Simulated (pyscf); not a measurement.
`[CH3][CH]=[OH+]` → `[CH2]=[C]=[OH+]` + `[H][H]` (elimination; singlet surface; C–H, C–H broken, H–H formed). PySCF, gas phase, ωB97X-D3(BJ)/def2-SVP geometries. Energies in kJ/mol from one minimum of the reactant; a slightly lower conformer exists.

| level | barrier | reaction energy |
|---|---|---|
| PBE/def2-TZVP | 278.1 | +260.9 |
| r²SCAN/def2-TZVP | 290.1 | +268.8 |
| PBE0-D3(BJ)/def2-TZVP | 300.2 | +283.1 |
| M06-2X/def2-TZVP | 295.4 | +266.9 |
| ωB97M-D3(BJ)/def2-TZVP | ___ | +271.0 |
| HF/def2-TZVP | ___ | ___ |

### Question
What belongs in the gaps?

### Answer

- ωB97M-D3(BJ)/def2-TZVP, barrier: 299.4
- HF/def2-TZVP, barrier: 343.5
- HF/def2-TZVP, reaction energy: +282.4

The functionals in the table span 22.0 kJ/mol in this barrier, from PBE to PBE0-D3(BJ). This saddle turned up in a search for another step; its sides and bond changes are read from the two ends of the descent. A lower saddle (+209.9 kJ/mol at ωB97M-D3(BJ)/def2-TZVP, against +299.4 kJ/mol here) only leads from H₃C–CH=OH⁺ back to the same species, so it is no competing exit. H₂C=C=OH⁺ lies 170.1 kJ/mol over its isomer H₃C–C⁺=O (electronic energy, ωB97M-D3(BJ)/def2-TZVP). Another saddle located between these sides lies higher; this one still need not be the lowest.
